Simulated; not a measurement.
A set of cells, compared by their volume per atom.

Cell A: Li2MgH4 (spinel, Fd-3m), 14 atoms in the cell; this is a structure built by hand that this text hasn't matched to a measured one, k-point mesh 8×8×8 on the run's own vectors.
```
CELL_PARAMETERS angstrom
      0.00000     4.05695     4.05695
      4.05695     0.00000     4.05695
      4.05695     4.05695     0.00000
ATOMIC_POSITIONS crystal
  Li 0.62500 0.62500 0.12500
  Li 0.12500 0.62500 0.62500
  Li 0.62500 0.12500 0.62500
  Li 0.62500 0.62500 0.62500
  Mg 0.00000 0.00000 0.00000
  Mg 0.25000 0.25000 0.25000
  H  0.38243 0.38243 0.85271
  H  0.85271 0.38243 0.38243
  H  0.38243 0.85271 0.38243
  H  0.38243 0.38243 0.38243
  H  0.86757 0.86757 0.39729
  H  0.39729 0.86757 0.86757
  H  0.86757 0.39729 0.86757
  H  0.86757 0.86757 0.86757
```

Cell B: Li2MgH4 (Imma), 14 atoms in the cell; this is a structure built by hand that this text hasn't matched to a measured one, k-point mesh 8×8×8 on the run's own vectors.
```
CELL_PARAMETERS angstrom
     -2.95134    -2.86603     4.07399
     -2.95134     2.86603     4.07399
     -5.90267     0.00000     0.00000
ATOMIC_POSITIONS crystal
  Mg 0.50000 0.00000 0.50000
  Mg 0.50000 0.00000 0.00000
  Li 0.50000 0.50000 0.00000
  Li 0.00000 0.00000 0.00000
  Li 0.13446 0.63446 0.61554
  Li 0.86554 0.36554 0.38446
  H  0.73629 0.23629 0.78213
  H  0.73629 0.23629 0.24529
  H  0.73442 0.77506 0.24526
  H  0.27506 0.23442 0.24526
  H  0.26371 0.76371 0.21787
  H  0.26371 0.76371 0.75471
  H  0.26558 0.22494 0.75474
  H  0.72494 0.76558 0.75474
```

Plane-wave PAW calculations with the program, its default PAW set. Each column's cells are at rest at that level. No structure search was made; lower ones may exist. The meshes named are those of the closing points.

Values (Å³):

```tsv
system	PBE	r2SCAN (own geometry)
A	9.54	9.52
B	9.85	9.78
```

With PBE the value of B exceeds that of A by 0.31 Å³. With r2SCAN (own geometry) the value of B exceeds that of A by 0.26 Å³.
